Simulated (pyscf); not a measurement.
H₃C–CH₂–OH₂⁺ → methane (CH₄) + H₂C=OH⁺, an elimination (singlet surface; C–C, H–O broken, C–H formed). PySCF, gas phase, ωB97X-D3(BJ)/def2-SVP geometries. MP2 and CC: frozen core, UHF for open shells. ΔMP2 is the change of the MP2 total energy from the triple- to the quadruple-zeta basis. Energies in kJ/mol from the reactant's lowest minimum found.

Small-basis levels: PySCF, no dispersion term, spherical d functions. AM1 to PM7: differences of heats of formation from MOPAC. Cost: rough CPU time at the saddle relative to B3LYP/6-31G*, from one job on a shared machine.

```csv
level,barrier,reaction energy,cost
HF/STO-3G,492.2,+233.6,0.05
MP2/6-31G*,___,+122.6,0.1
SVWN5/6-31G*,211.2,+177.3,1.0
B3LYP/LANL2DZ,270.5,+159.0,0.8
B3LYP/6-31G*,238.1,+113.1,1
B3LYP/6-311+G**,222.0,+119.6,3
PBE/def2-SVP,205.9,+137.9,3
B3LYP/def2-SVP,226.7,+124.6,2
PM3,___,+39.8,–
CCSD(T)/def2-TZVPP + ΔMP2(QZVPP),___,+127.5,–
```

Question: Fill in the missing entries.

Answer: 
- MP2/6-31G*, barrier: 249.7
- PM3, barrier: 184.1
- CCSD(T)/def2-TZVPP + ΔMP2(QZVPP), barrier: 224.9

Against the last row the barrier runs from -40.8 (PM3) to +267.2 kJ/mol (HF/STO-3G); B3LYP/def2-SVP happens to lie closest here (1.8 kJ/mol apart). CCSD(T)/def2-TZVPP + ΔMP2(QZVPP) has limits of its own. On the product side the descent ends in a complex, 21.2 kJ/mol under the separated species and 110.1 kJ/mol under the saddle at ωB97X-D3(BJ)/def2-TZVP. The same reactants have a lower exit, to H₃O⁺ + H₂C=CH₂ (highest point, the separated products, at +153.3 kJ/mol at ωB97M-D3(BJ), against +218.2 kJ/mol here). One saddle was located; it need not be the lowest between these sides. The CCSD(T) − MP2 part came from the unnamed code, without density fitting, on the same reference.
